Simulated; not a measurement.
The gradient vanishes at this geometry of SiF4 (point group D4h).

```xyz
5

Si     0.0000     0.0000     0.0000
F      1.6203     0.0000     0.0000
F      0.0000     1.6203     0.0000
F     -1.6203     0.0000     0.0000
F      0.0000    -1.6203     0.0000
```
Charge 0, spin multiplicity 1.

### Question
Is this stationary point a minimum or a saddle point for PBE/def2-TZVP, restricted as run? Give the evidence from the Hessian.

### Answer
First-order saddle, 212i cm⁻¹. Modes (cm⁻¹): 212i, 440, 443, 443, 468, 607 (the lowest ones). The lowest imaginary mode moves mainly F2, F3, F4, F5. Stepping along it and relaxing lowers the energy by 2.56 eV: the bonds are kept, in a shape that is tetrahedral (that point against this one: sorted bond angles differing by up to 71°), and the point group is then Td (minimum).
